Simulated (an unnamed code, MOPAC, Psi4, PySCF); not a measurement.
System: C₂H, charge 0, multiplicity 2. SMILES: [C]#C
Geometry: optimised at B3LYP-D3(BJ)/def2-TZVP (unnamed code).

Quantity: size of the dipole moment, in D. Conventions: 6-31G* and kin with 6d, 5d where marked; 6-311+G** with 5d; open shells spin-unrestricted; dispersion terms only where a functional's name holds one; non-relativistic; LANL2DZ all-electron up to Ne; spin-orbit terms left out. First-principles rows: single points at B3LYP-D3(BJ) geometries (unnamed code). Semi-empirical rows: dipoles at the shared geometry.

| level | program | size of the dipole moment (D) |
|---|---|---|
| PM6 | MOPAC | 0.37 |
| PBE/STO-3G | unnamed code | 0.31 |
| PBE/LANL2DZ | unnamed code | 0.85 |
| B3LYP/3-21G | unnamed code | 0.75 |
| PBE0/6-311+G** | unnamed code | 0.76 |
| M06-2X/6-31G* (5d) | PySCF | 0.74 |
| wB97X-D/6-31G* | Psi4 | 0.77 |
| wB97X-D/6-311+G** | Psi4 | 0.78 |

No value to compare with is used here. The 8 habitual levels span 0.31 (PBE/STO-3G) to 0.85 D (PBE/LANL2DZ).

The levels are drawn from those run, B3LYP/6-31G* more often than the rest, none by its result; runs whose electronic state is in doubt are left out.
